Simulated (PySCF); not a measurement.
# NMR problem set

Theory: NMR shieldings at PBE0/pcSseg-1/GIAO, J: B3LYP/pcJ-1 (spin–dipole term left out of most H,H and C,H couplings), PBE0-D3(BJ)/def2-SVP structure, in PySCF 2.14.0 with density-fitted response routines (fast rotation and ring inversion assumed for equivalent nuclei, one conformer, in vacuum, non-relativistic).

Scale: 1H (σ = 31.27 ppm), 13C (σ = 184.41 ppm) vs TMS (reference shieldings calculated alike). Multiplet labels drop J under 1 Hz and among equivalent protons, and merge close values. Unscaled 3J(H,H) run several per cent high. Vicinal couplings that depend on rotamer populations or ring flexing (ring, CH–CH, X–H and H–F types) are those of the one conformer. Shifts are as computed. Against solution values, carbons near 30 ppm lie about +2 ppm off and those near 130 ppm about +5 ppm. Of 1211 compounds with measured shifts, 218 miss one by over three times the rms of a fit or turn the order of signals round; such compounds aren't used in these exercises.

Task: C5H8O. 1H NMR (500 MHz, computed): δ 9.72 (s, 1H), 2.93 (quint of d, J = 10.4, 1.6 Hz, 1H), 2.32 (m, 2H), 2.02 (d of quint, J = 13.0, 10.9 Hz, 1H), 1.84 (m, 2H), 1.68 (m, 1H). 13C{1H} NMR (computed): δ 203.4 (CH), 46.1 (CH), 21.1 (CH2), 17.6 (CH2). What is it?

Result: cyclobutanecarbaldehyde. Rings plus π bonds: 2 (1 ring in the answer). 4 carbon signals for 5 carbons: some carbons are equivalent by symmetry or fast rotation. Carbon types of the structure: 2 × CH, 3 × CH2, which accounts for all hydrogens. δC 203.4: aldehyde carbonyl carbon; low-lying n→π* states of the double bond to the heteroatom give a large paramagnetic term (-265 ppm). δC 46.1: sp3 CH α to a carbonyl; α to the electron-withdrawing carbonyl group. δC 21.1, 17.6: sp3 CH2 in a ring; aliphatic region, no heteroatom directly attached. δH 9.72: hydrogen on an aldehyde carbonyl carbon; deshielded by the polar, anisotropic C=O bond.

This is the structure that produced the data.

Task: C5H8O. 1H NMR (500 MHz, computed): δ 3.02 (m, 1H), 2.96 (m, 1H), 2.68 (ddt, J = 18.8, 10.2, 3.3 Hz, 1H), 2.00 (qd, J = 12.1, 3.6 Hz, 1H), 1.30 (dq, J = 12.1, 10.2 Hz, 1H), 1.14 (d, J = 8.2 Hz, 3H). 13C{1H} NMR (computed): δ 212.0 (C), 56.8 (CH), 45.6 (CH2), 20.5 (CH2), 14.7 (CH3). Give a structure.

Result: SMILES C1[C@@H](C)C(=O)C1. The formula gives 2 degrees of unsaturation (1 ring in the answer). 5 carbon signals for 5 carbons: no two carbons are equivalent. Carbon types of the structure: 1 × C, 1 × CH, 2 × CH2, 1 × CH3, which accounts for all hydrogens. δC 212.0: ketone carbonyl carbon; low-lying n→π* states of the double bond to the heteroatom give a large paramagnetic term (-278 ppm). δC 45.6: sp3 CH2 α to a carbonyl; α to the electron-withdrawing carbonyl group. δC 14.7: methyl carbon; a saturated carbon with 1 carbon neighbour and no heteroatom attached. δH 3.02: hydrogen on an sp3 CH α to a carbonyl; α to C=O.

The shifts were computed for this structure.

Wall times with 14 atoms in the input: PBE0/pcSseg-1 NMR shielding (2 runs), 12 to 14 s each; B3LYP/pcJ-1 indirect spin-spin coupling (2 runs), 34 to 38 s each. They ran on one thread (processor not recorded). Each time covers all that its run computed.
